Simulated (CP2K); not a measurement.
# C2HF (fluoroacetylene) at BLYP-D3(BJ)/DZVP-MOLOPT-SR-GTH (core potential)

Aim: the energy change on altering one bond length of C2HF (fluoroacetylene) at BLYP-D3(BJ)/DZVP-MOLOPT-SR-GTH (core potential), from 2 runs. 

The calculation is run with CP2K 2026.2.

5 further runs of the same task are left out: 3 that didn't finish, 2 set aside as unsound or not needed.

## Step 1: Starting point

The species is C2HF (4 atoms), meant as a singlet with charge 0. As SMILES, `C#CF`. The shape is that of a PBE0-D4/def2-TZVP optimisation.

Bond lengths: C1–C2 1.192 Å, C2–F3 1.270 Å, C1–H4 1.063 Å. Angles: C1–C2–F3 180.0°, C2–C1–H4 180.0°.

## Step 2: The energy at BLYP-D3(BJ)/DZVP-MOLOPT-SR-GTH (core potential)

molecule.inp

```
&global
    project molecule
    run_type ENERGY
    print_level MEDIUM
&end global

&force_eval
    method QUICKSTEP
    &dft
        basis_set_file_name BASIS_MOLOPT
        potential_file_name GTH_POTENTIALS
        charge 0
        multiplicity 1
        &qs
            method GPW
            eps_default 1.0E-10
        &end qs
        &mgrid
            cutoff 400
            rel_cutoff 50
            ngrids 4
        &end mgrid
        &poisson
            periodic NONE
            poisson_solver MULTIPOLE
        &end poisson
        &scf
            scf_guess ATOMIC
            eps_scf 1.0E-06
            max_scf 40
            &ot ON
                minimizer DIIS
                preconditioner FULL_SINGLE_INVERSE
            &end ot
            &outer_scf
                eps_scf 1.0E-06
                max_scf 5
            &end outer_scf
        &end scf
        &xc
            &xc_functional BLYP
            &end xc_functional
            &vdw_potential
                potential_type PAIR_POTENTIAL
                &pair_potential
                    type DFTD3(BJ)
                    parameter_file_name dftd3.dat
                    reference_functional BLYP
                    r_cutoff 15
                &end pair_potential
            &end vdw_potential
        &end xc
        &print
            &moments
                periodic F
                reference COM
                max_moment 1
            &end moments
            &mo_cubes
                nlumo 1
                nhomo -1
                write_cube F
            &end mo_cubes
            &hirshfeld OFF
            &end hirshfeld
        &end print
    &end dft
    &subsys
        &cell
            abc [angstrom] 9 9.5 8.6
            periodic NONE
        &end cell
        &coord
            UNIT bohr
            C     -0.6822478     0.8562538    -0.5484363
            C      0.5730972    -0.7196833     0.4607341
            F      1.9097572    -2.3980813     1.5350245
            H     -1.8005877     2.2615108    -1.4473223
        &end coord
        &topology
            &center_coordinates
            &end center_coordinates
        &end topology
        &kind C
            basis_set DZVP-MOLOPT-SR-GTH-q4
            potential GTH-BLYP-q4
        &end kind
        &kind F
            basis_set DZVP-MOLOPT-SR-GTH-q7
            potential GTH-BLYP-q7
        &end kind
        &kind H
            basis_set DZVP-MOLOPT-SR-GTH-q1
            potential GTH-BLYP-q1
        &end kind
    &end subsys
&end force_eval
```

The run is started by

```bash
$ OMP_NUM_THREADS=1 cp2k.psmp molecule.inp > molecule.out
```

Output:

```text
CP2K| version string:                                       CP2K version 2026.2
[...]
 GLOBAL| Method name                                                        CP2K
[...]
 GLOBAL| Run type                                                         ENERGY
[...]
 DFT| Spin restricted Kohn-Sham (RKS) calculation                            RKS
 DFT| Multiplicity                                                             1
[...]
 DFT| Charge                                                                   0
[...]
 FUNCTIONAL| BECKE88:
 FUNCTIONAL| LYP:
[...]
 QS| Method:                                                                 GPW
[...]
 QS| Density cutoff [a.u.]:                                                200.0
[...]
 QS| Relative density cutoff [a.u.]:                                        25.0
[...]
                             - Atoms:                                          4
[...]
                             - Spherical basis functions:                     44
[...]
 Number of electrons:                                                         16
[...]
     1 OT DIIS     0.80E-01    0.5     0.23196177       -34.1323506350 -3.41E+01
[...]
    39 OT DIIS     0.80E-01    0.6     0.00000090       -36.0561933907 -7.73E-11
  *** SCF run converged in    39 steps ***
[...]
  Overlap energy of the core charge distribution:               0.00001796099976
  Self energy of the core charge distribution:                -92.75253693829914
  Core Hamiltonian energy:                                     26.99297165909253
  Hartree energy:                                              38.07775920464938
  Exchange-correlation energy:                                 -8.37137637498707
  Dispersion energy:                                           -0.00302890214666
  Total energy:                                               -36.05619339069119
[...]
                     Mulliken Population Analysis
 #  Atom  Element  Kind  Atomic population                           Net charge
       1     C        1          4.016909                             -0.016909
       2     C        1          3.857554                              0.142446
       3     F        2          7.140529                             -0.140529
       4     H        3          0.985008                              0.014992
 # Total charge                             16.000000                  0.000000
[...]
  Dipole moment [Debye]
    X= -0.3077680E+00 Y=  0.3893264E+00 Z= -0.2473155E+00  Total=      0.5544918
[...]
 HOMO - LUMO gap [eV] :    7.546936
 ENERGY| Total FORCE_EVAL ( QS ) energy [hartree]            -36.056193390691192
[...]
```

Wall time 23 s (1 thread of Arm Neoverse V2, shared host); peak memory 0.69 GiB.

## Step 3: The distorted shape, same level

molecule.xyz

```xyz
4

C      0.349136    -0.439254     0.280589
C      1.013436    -1.273204     0.814619
F      1.720766    -2.161374     1.383109
H     -0.952830     1.196740    -0.765890
```

molecule.inp

```
&GLOBAL
  PROJECT_NAME molecule
  RUN_TYPE ENERGY
  PRINT_LEVEL MEDIUM
&END GLOBAL
&FORCE_EVAL
  METHOD QUICKSTEP
  &DFT
    BASIS_SET_FILE_NAME BASIS_MOLOPT
    POTENTIAL_FILE_NAME GTH_POTENTIALS
    &QS
      METHOD GPW
      EPS_DEFAULT 1.0E-10
    &END QS
    # plane-wave cutoff in Ry
    &MGRID
      CUTOFF 400
      REL_CUTOFF 50
      NGRIDS 4
    &END MGRID
    # cluster boundary conditions
    &POISSON
      PERIODIC NONE
      POISSON_SOLVER MULTIPOLE
    &END POISSON
    &SCF
      SCF_GUESS ATOMIC
      EPS_SCF 1.0E-06
      MAX_SCF 40
      &OT
        MINIMIZER CG
        PRECONDITIONER FULL_SINGLE_INVERSE
      &END OT
      &OUTER_SCF
        EPS_SCF 1.0E-06
        MAX_SCF 10
      &END OUTER_SCF
    &END SCF
    &XC
      &XC_FUNCTIONAL BLYP
      &END XC_FUNCTIONAL
      &VDW_POTENTIAL
        POTENTIAL_TYPE PAIR_POTENTIAL
        &PAIR_POTENTIAL
          TYPE DFTD3(BJ)
          PARAMETER_FILE_NAME dftd3.dat
          REFERENCE_FUNCTIONAL BLYP
          R_CUTOFF 15
        &END PAIR_POTENTIAL
      &END VDW_POTENTIAL
    &END XC
    # extra output
    &PRINT
      &MOMENTS
        PERIODIC F
        REFERENCE COM
        MAX_MOMENT 1
      &END MOMENTS
      &MO_CUBES
        NLUMO 3
        NHOMO -1
        WRITE_CUBE F
      &END MO_CUBES
      &HIRSHFELD OFF
      &END HIRSHFELD
    &END PRINT
  &END DFT
  &SUBSYS
    &CELL
      ABC 9.7 10.4 9.1
      PERIODIC NONE
    &END CELL
    &TOPOLOGY
      COORD_FILE_NAME molecule.xyz
      COORD_FILE_FORMAT XYZ
      &CENTER_COORDINATES
      &END CENTER_COORDINATES
    &END TOPOLOGY
    &KIND C
      BASIS_SET DZVP-MOLOPT-SR-GTH-q4
      POTENTIAL GTH-BLYP-q4
    &END KIND
    &KIND F
      BASIS_SET DZVP-MOLOPT-SR-GTH-q7
      POTENTIAL GTH-BLYP-q7
    &END KIND
    &KIND H
      BASIS_SET DZVP-MOLOPT-SR-GTH-q1
      POTENTIAL GTH-BLYP-q1
    &END KIND
  &END SUBSYS
&END FORCE_EVAL
```

The run is started by

```bash
$ OMP_NUM_THREADS=1 cp2k.psmp -i molecule.inp -o molecule.out
```

Output:

```text
CP2K| version string:                                       CP2K version 2026.2
[...]
 GLOBAL| Method name                                                        CP2K
[...]
 GLOBAL| Run type                                                         ENERGY
[...]
 DFT| Spin restricted Kohn-Sham (RKS) calculation                            RKS
 DFT| Multiplicity                                                             1
[...]
 DFT| Charge                                                                   0
[...]
 FUNCTIONAL| BECKE88:
 FUNCTIONAL| LYP:
[...]
 QS| Method:                                                                 GPW
[...]
 QS| Density cutoff [a.u.]:                                                200.0
[...]
 QS| Relative density cutoff [a.u.]:                                        25.0
[...]
                             - Atoms:                                          4
[...]
                             - Spherical basis functions:                     44
[...]
 Number of electrons:                                                         16
[...]
     1 OT CG       0.80E-01    0.6     0.29765621       -33.8964742198 -3.39E+01
[...]
     8 OT CG       0.99E-01    0.6     0.00000069       -35.8311623347 -4.16E-11
  *** SCF run converged in     8 steps ***
[...]
  Overlap energy of the core charge distribution:               0.00001732923163
  Self energy of the core charge distribution:                -92.75253693829914
  Core Hamiltonian energy:                                     26.80506734435147
  Hartree energy:                                              38.34896631725617
  Exchange-correlation energy:                                 -8.22926853734230
  Dispersion energy:                                           -0.00340784985865
  Total energy:                                               -35.83116233466083
[...]
                     Mulliken Population Analysis
 #  Atom  Element  Kind  Atomic population                           Net charge
       1     C        1          4.141211                             -0.141211
       2     C        1          3.985515                              0.014485
       3     F        2          7.135941                             -0.135941
       4     H        3          0.737333                              0.262667
 # Total charge                             16.000000                 -0.000000
[...]
  Dipole moment [Debye]
    X= -0.1495342E+01 Y=  0.1880601E+01 Z= -0.1201129E+01  Total=      2.6861532
[...]
 HOMO - LUMO gap [eV] :    0.777794
 ENERGY| Total FORCE_EVAL ( QS ) energy [hartree]            -35.831162334660831
[...]
```

Wall time 48 s (1 thread of Arm Neoverse V2, shared host); peak memory 0.77 GiB.

## Step 4: Results

Level: BLYP-D3(BJ)/DZVP-MOLOPT-SR-GTH (core potential).

| quantity | value |
| --- | --- |
| first shape: total energy | -36.05619 Eh |
| first shape: dipole moment | 0.55 D |
| first shape: HOMO energy | -6.57 eV |
| first shape: LUMO energy | 0.97 eV |
| first shape: HOMO–LUMO gap | 7.55 eV |
| first shape: dispersion energy | -7.95 kJ/mol |
| distorted shape: total energy | -35.83116 Eh |
| distorted shape: dipole moment | 2.69 D |
| distorted shape: HOMO energy | -5.95 eV |
| distorted shape: LUMO energy | -5.18 eV |
| distorted shape: HOMO–LUMO gap | 0.78 eV |
| distorted shape: dispersion energy | -8.95 kJ/mol |
| energy change with the C1–H4 bond stretched from 1.063 to 2.338 Å | 6.123 eV |

**Reading.** One bond (distorted shape) is far stretched, which a spin-restricted single reference describes badly; a broken-symmetry solution may lie lower. With the C1–H4 bond stretched from 1.063 to 2.338 Å the energy rises by 6.12 eV (141 kcal/mol). The first shape isn't relaxed at this level, so the change isn't measured from a minimum. A restricted reference can't describe the breaking bond well at this length.
